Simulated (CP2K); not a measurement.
# H3NO (hydroxylamine) at PBE/def2-TZVPP

What is the vertical singlet–triplet gap of H3NO (hydroxylamine) at PBE/def2-TZVPP? 

Program for the calculation: CP2K 2026.2.

**1. The molecule**

H3NO: 5 atoms, total charge 0, spin state singlet. As SMILES, `NO`. Geometry: relaxed at PBE0-D4/def2-TZVP. This is one conformer, not always the lowest.

Bond lengths: N1–O2 1.422 Å, N1–H3 1.016 Å, N1–H4 1.016 Å, O2–H5 0.960 Å. Angles: N1–O2–H5 102.8°, O2–N1–H3 104.5°, O2–N1–H4 104.5°, H3–N1–H4 106.0°.

**2. The energy at PBE/def2-TZVPP**

molecule.inp

```
&GLOBAL
   PROJECT molecule
   RUN_TYPE ENERGY
   PRINT_LEVEL MEDIUM
&END

&FORCE_EVAL
   METHOD Quickstep
   &DFT
      BASIS_SET_FILE_NAME ./def2_tzvpp.basis
      POTENTIAL_FILE_NAME POTENTIAL
      &QS
         METHOD GAPW
         EPS_DEFAULT 1.0E-10
      &END
      &MGRID
         CUTOFF 280
         REL_CUTOFF 50
         NGRIDS 4
      &END
      &POISSON
         PERIODIC NONE
         POISSON_SOLVER MULTIPOLE
      &END
      &SCF
         SCF_GUESS ATOMIC
         EPS_SCF 1.0E-06
         MAX_SCF 40
         &OT
            MINIMIZER DIIS
            PRECONDITIONER FULL_ALL
         &END
         &OUTER_SCF
            EPS_SCF 1.0E-06
            MAX_SCF 8
         &END
      &END
      &XC
         &XC_FUNCTIONAL
            &GGA_X_PBE
            &END
            &GGA_C_PBE
            &END
         &END
      &END
      &PRINT
         &MOMENTS
            PERIODIC F
            REFERENCE COM
            MAX_MOMENT 1
         &END
         &MO_CUBES
            NLUMO 5
            NHOMO -1
            WRITE_CUBE F
         &END
         &LOWDIN ON
         &END
         &HIRSHFELD OFF
         &END
         &MO_MOLDEN ON
            NDIGITS 8
            NLUMO 5
         &END
      &END
   &END
   &SUBSYS
      &CELL
         ABC 9.2 9.2 8
         PERIODIC NONE
      &END
      &COORD
         N     -0.165120    -0.361290    -0.321170
         O      0.364460     0.666040     0.508060
         H     -0.162690    -1.190020     0.266770
         H     -1.141650    -0.109840    -0.446210
         H      1.105010     0.995100    -0.007440
      &END
      &TOPOLOGY
         &CENTER_COORDINATES
         &END
      &END
      &KIND N
         BASIS_SET def2-TZVPP
         POTENTIAL ALL
         LEBEDEV_GRID 194
         RADIAL_GRID 100
      &END
      &KIND O
         BASIS_SET def2-TZVPP
         POTENTIAL ALL
         LEBEDEV_GRID 194
         RADIAL_GRID 100
      &END
      &KIND H
         BASIS_SET def2-TZVPP
         POTENTIAL ALL
         LEBEDEV_GRID 194
         RADIAL_GRID 100
      &END
   &END
&END
```

The run is started by

```
$ OMP_NUM_THREADS=1 cp2k.psmp molecule.inp > molecule.out
```

Output:

```text
CP2K| version string:                                       CP2K version 2026.2
[...]
 GLOBAL| Method name                                                        CP2K
[...]
 GLOBAL| Run type                                                         ENERGY
[...]
 DFT| Spin restricted Kohn-Sham (RKS) calculation                            RKS
 DFT| Multiplicity                                                             1
[...]
 DFT| Charge                                                                   0
[...]
 FUNCTIONAL| GGA_X_PBE:
[...]
 FUNCTIONAL| GGA_C_PBE:
[...]
 QS| Method:                                                                GAPW
[...]
 QS| Density cutoff [a.u.]:                                                140.0
[...]
 QS| Relative density cutoff [a.u.]:                                        25.0
[...]
                             - Atoms:                                          5
[...]
                             - Spherical basis functions:                    104
[...]
 Number of electrons:                                                         18
[...]
     1 OT DIIS     0.15E+00    0.7     0.49431127      -116.8870230262 -1.17E+02
[...]
     8 OT DIIS     0.15E+00    0.7     0.00000043      -131.6332781696 -5.45E-10
  *** SCF run converged in     8 steps ***
[...]
  Overlap energy of the core charge distribution:               0.00000039709751
  Self energy of the core charge distribution:               -124.94111884766130
  Core Hamiltonian energy:                                    -12.15596148115675
  Hartree energy:                                              35.96193496617826
  Exchange-correlation energy:                                 -6.65291080349367
[...]
 WARNING : did not converge in ot_eigensolver
 number of iterations          299  exceeded maximum
 current gradient / target gradient   9.0963301693245432E-004  /    1.0000000000000001E-005
[...]
                     Mulliken Population Analysis
 #  Atom  Element  Kind  Atomic population                           Net charge
       1     N        1          7.246625                             -0.246625
       2     O        2          8.303269                             -0.303269
       3     H        3          0.836157                              0.163843
       4     H        3          0.836763                              0.163237
       5     H        3          0.777186                              0.222814
 # Total charge                             18.000000                  0.000000
[...]
  Dipole moment [Debye]
    X= -0.2524528E+00 Y= -0.3811030E+00 Z= -0.2244341E+00  Total=      0.5092569
[...]
 WARNING : did not converge in ot_eigensolver
 number of iterations          299  exceeded maximum
 current gradient / target gradient   9.0963301522905171E-004  /    1.0000000000000001E-005
[...]
 HOMO - LUMO gap [eV] :    6.165807
 ENERGY| Total FORCE_EVAL ( QS ) energy [hartree]           -131.633278169618961
[...]
```

Run time: 39 s. Hardware: 1 thread of Arm Neoverse V1, shared host; peak memory 0.42 GiB.

**3. The triplet**

mol.inp

```
&GLOBAL
    PROJECT_NAME mol
    RUN_TYPE ENERGY
    PRINT_LEVEL MEDIUM
&END GLOBAL

&FORCE_EVAL
    METHOD QS
    &DFT
        BASIS_SET_FILE_NAME ./def2_tzvpp.basis
        POTENTIAL_FILE_NAME POTENTIAL
        MULTIPLICITY 3
        UKS T
        &QS
            METHOD GAPW
            EPS_DEFAULT 1.0E-10
        &END QS
        # plane-wave cutoff in Ry
        &MGRID
            CUTOFF 280
            REL_CUTOFF 50
            NGRIDS 4
        &END MGRID
        # no periodic images
        &POISSON
            PERIODIC NONE
            POISSON_SOLVER MULTIPOLE
        &END POISSON
        # self-consistent field
        &SCF
            SCF_GUESS ATOMIC
            EPS_SCF 1.0E-06
            MAX_SCF 40
            &OT
                MINIMIZER CG
                PRECONDITIONER FULL_SINGLE_INVERSE
            &END OT
            &OUTER_SCF
                EPS_SCF 1.0E-06
                MAX_SCF 10
            &END OUTER_SCF
        &END SCF
        &XC
            &XC_FUNCTIONAL
                &GGA_X_PBE
                &END GGA_X_PBE
                &GGA_C_PBE
                &END GGA_C_PBE
            &END XC_FUNCTIONAL
        &END XC
        &PRINT
            &MOMENTS
                PERIODIC F
                REFERENCE COM
                MAX_MOMENT 1
            &END MOMENTS
            &MO_CUBES
                NLUMO 3
                NHOMO -1
                WRITE_CUBE F
            &END MO_CUBES
            &LOWDIN ON
            &END LOWDIN
            &HIRSHFELD OFF
            &END HIRSHFELD
        &END PRINT
    &END DFT
    # atoms, cell and kinds
    &SUBSYS
        &CELL
            ABC 9.2 9.2 8
            PERIODIC NONE
        &END CELL
        &COORD
            SCALED T
            N    0.48404348   0.47132283   0.45598812
            O    0.54160652   0.58298913   0.55964187
            H    0.48430761   0.38124348   0.52948063
            H    0.37789891   0.49865435   0.44035812
            H    0.62210109   0.61875652   0.49520438
        &END COORD
        &KIND N
            BASIS_SET def2-TZVPP
            POTENTIAL ALL
            LEBEDEV_GRID 194
            RADIAL_GRID 100
        &END KIND
        &KIND O
            BASIS_SET def2-TZVPP
            POTENTIAL ALL
            LEBEDEV_GRID 194
            RADIAL_GRID 100
        &END KIND
        &KIND H
            BASIS_SET def2-TZVPP
            POTENTIAL ALL
            LEBEDEV_GRID 194
            RADIAL_GRID 100
        &END KIND
    &END SUBSYS
&END FORCE_EVAL
```

The run is started by

```
$ OMP_NUM_THREADS=1 cp2k.psmp mol.inp > mol.out
```

Output:

```text
CP2K| version string:                                       CP2K version 2026.2
[...]
 GLOBAL| Method name                                                        CP2K
[...]
 GLOBAL| Run type                                                         ENERGY
[...]
 DFT| Spin unrestricted (spin-polarized) Kohn-Sham calculation               UKS
 DFT| Multiplicity                                                             3
[...]
 DFT| Charge                                                                   0
[...]
 FUNCTIONAL| GGA_X_PBE:
[...]
 FUNCTIONAL| GGA_C_PBE:
[...]
 QS| Method:                                                                GAPW
[...]
 QS| Density cutoff [a.u.]:                                                140.0
[...]
 QS| Relative density cutoff [a.u.]:                                        25.0
[...]
                             - Atoms:                                          5
[...]
                             - Spherical basis functions:                    104
[...]
 Number of electrons:                                                         10
[...]
     1 OT CG       0.80E-01    1.4     0.31559065      -120.2570721634 -1.20E+02
[...]
    39 OT CG       0.71E-02    1.4     0.00000088      -131.4020303786 -1.04E-11
  *** SCF run converged in    39 steps ***
[...]
  Overlap energy of the core charge distribution:               0.00000039709699
  Self energy of the core charge distribution:               -124.94111884766130
  Core Hamiltonian energy:                                    -12.04977130250161
  Hartree energy:                                              36.05950039811956
  Exchange-correlation energy:                                 -6.59673203454392
[...]
                     Mulliken Population Analysis
 #  Atom  Element  Kind  Atomic population (alpha,beta) Net charge  Spin moment
       1     N        1         3.932650     3.003955     0.063395     0.928695
       2     O        2         4.207576     3.895882    -0.103458     0.311695
       3     H        3         0.595016     0.376724     0.028260     0.218292
       4     H        3         0.599368     0.377126     0.023506     0.222242
       5     H        3         0.665390     0.346314    -0.011704     0.319076
 # Total charge and spin       10.000000     8.000000     0.000000     2.000000
[...]
  Dipole moment [Debye]
    X= -0.2382965E+00 Y= -0.5352976E+00 Z= -0.4408950E+00  Total=      0.7332920
[...]
 HOMO - LUMO gap [eV] :    0.428692
 ENERGY| Total FORCE_EVAL ( QS ) energy [hartree]           -131.402030378626790
[...]
```

Wall time 10 min (1 thread of Arm Neoverse V1, shared host); peak memory 0.51 GiB.

**4. What came out**

At PBE/def2-TZVPP:

| quantity | value |
| --- | --- |
| singlet: total energy | -131.63328 Eh |
| singlet: dipole moment | 0.51 D |
| singlet: HOMO energy | -5.79 eV |
| singlet: LUMO energy | 0.38 eV |
| singlet: HOMO–LUMO gap | 6.17 eV |
| triplet: total energy | -131.40203 Eh |
| triplet: dipole moment | 0.73 D |
| triplet: HOMO energy (highest over α and β) | -0.76 eV |
| triplet: ⟨S²⟩ | 2.003 |
| vertical energy of the triplet above the singlet | 6.293 eV |

At this shape the triplet lies 6.29 eV (607 kJ/mol) above the singlet.
